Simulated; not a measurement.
# Al–C–GaH, quartet: the ladder up to UCCSDT(Q)

Geometry: a PBE0/def2-TZVP stationary point for this spin, not checked as a minimum.

| atom | x (Å) | y (Å) | z (Å) |
| --- | --- | --- | --- |
| Al | 0.0000 | -0.3467 | 2.6673 |
| C | 0.0000 | -0.2379 | 0.7090 |
| Ga | 0.0000 | -0.4051 | -1.2837 |
| H | 0.0000 | 0.9898 | -2.0927 |

Basis cc-pVDZ. Only valence electrons are correlated (noble-gas cores and the filled d shells of p-block atoms frozen), which leaves 11 electrons in 44 orbitals. Prefix R: restricted or restricted open-shell reference; prefix U: unrestricted. No spin–orbit coupling is included, and no scalar relativity.

Full CI isn't at hand for all of this; UCCSDT(Q) serves as the reference, and is uncertain by the last step of the cluster series or more.

Unrestricted rows (U) aren't spin-pure: their determinants' ⟨S²⟩ exceeds S(S+1) by up to 0.10, so they mix in states of higher spin.

- UHF ⟨S²⟩: 3.853
- T1 diagnostic (RCCSD): 0.0356
- largest doubles amplitude (RCCSD): 0.055
- T1 diagnostic (UCCSD): 0.0393

Question: From what is known of these methods and the diagnostics, rank them by the size of their error in total energy against UCCSDT(Q) in cc-pVDZ, smallest first (an estimate: the text doesn't fix the numbers).
A. UCCSDT
B. UCCSD
C. UMP2
D. UCCSD(T)
E. UHF

Answer: A (1.5 kJ/mol), D (6.2 kJ/mol), B (24.2 kJ/mol), C (138.7 kJ/mol), E (572.1 kJ/mol).

All errors are against UCCSDT(Q) in cc-pVDZ. Within each family the higher level lies nearer, as is usual though not guaranteed.

Cost: 113 timed runs behind this (inputs of 4 atoms) took 2.6 s to 5.8 min of wall time each (median 15 s), on one thread of Arm Neoverse V1. Of these: PBE/cc-pVDZ (7 runs), 4 to 19 s each; PBE0/cc-pVDZ (7 runs), 3.9 to 41 s each; CCSD(T)/cc-pVDZ (14 runs), 5 to 76 s each; CCSDT(Q)/cc-pVDZ (14 runs), 72 s to 5.8 min each. The times give a sense of scale, and aren't a controlled comparison. The hosts were shared with other jobs. The program was a development build.
